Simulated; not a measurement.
C3H3NO can be A, `c1cnoc1`, or B, `OC1=CC=N1`.

Isolated molecules relaxed with PBE0-D4/def2-TZVP; ΔE leaves out vibrations. CBS: MP2 limit from def2 TZ/QZ plus the TZ coupled-cluster correction, frozen cores. DFT in def2-TZVPP. B3LYP here is the variant with VWN-RPA as its local correlation; programs differ in this. One conformer a species, not always the lowest.

A:

Z-matrix (Å, degrees):
```
C
C 1 1.352
C 1 1.416 2 102.7
H 1 1.076 2 128.4 3 -180.0
O 2 1.333 1 110.4 3 -0.0
H 2 1.079 1 133.5 3 -180.0
N 3 1.302 1 112.0 2 0.0
H 3 1.080 1 129.0 2 180.0
```

B:

```xyz
8

O    -1.374   -1.211    0.533
C    -0.458   -0.366    0.151
C    -0.344    0.741   -0.601
C     1.094    0.607   -0.173
N     0.998   -0.456    0.552
H    -0.952   -1.873    1.096
H    -0.968    1.383   -1.196
H     2.003    1.176   -0.361
```

Problem. Which isomer does CCSD(T)/CBS put lower? Give the gap. (Estimate.)

Solution. The calculation gave: A, by 172.8 kJ/mol.

Problem. Give E(B) − E(A) in kJ/mol with B2PLYP, B3LYP-D4, MP2/def2-TZVPP, r2SCAN-D4, HF/def2-TZVPP, CCSD(T)/def2-SVP, BLYP-D4. (An estimate is asked.)

Solution. Computed: B2PLYP 185.5, B3LYP-D4 185.7, MP2/def2-TZVPP 193.1, r2SCAN-D4 192.5, HF/def2-TZVPP 160.1, CCSD(T)/def2-SVP 182.0, BLYP-D4 186.6. None reverses the order clearly.

Problem. Does the order hold for the free energy at 298.15 K (harmonic terms from PBE0-D4)? (An estimate is asked.)

Solution. The program gave: Yes: G(B) − G(A) = +162.9 kJ/mol, for one conformer each.

Largest T1 diagnostic: 0.025.

Leaving LDA and LC-ωPBE aside and taking each functional with its dispersion term where it has one, the values, not all of them listed here, spread over 16.0 kJ/mol, from ωB97M-V to r2SCAN-D4. LDA lies +10.6 kJ/mol from PBE without D4. From r2SCAN to r2SCAN0 (25 % exact exchange), in def2-TZVPP and without D4, E(B) − E(A) moves by −5.5 kJ/mol.

Wall-clock times of runs on species here (8 atoms): BLYP-D4/def2-TZVPP single point (2 runs), 1 to 2.3 s each; PBE0-D4/def2-TZVPP single point (2 runs), 1.2 to 2.9 s each; CCSD(T)/def2-SVP single point (2 runs), 1.8 to 4.1 s each; B97M-V/def2-TZVPP single point (2 runs), 3.9 to 8 s each; PBE0-D4/def2-TZVP relaxation (2 runs), 10 to 29 s each; PBE0-D4/def2-TZVP vibrational analysis (2 runs), 50 s to 1.9 min each. They ran on 2 to 4 threads of Arm Neoverse V1 or Arm Neoverse V2. The hosts were shared with other jobs. The program was a development build.
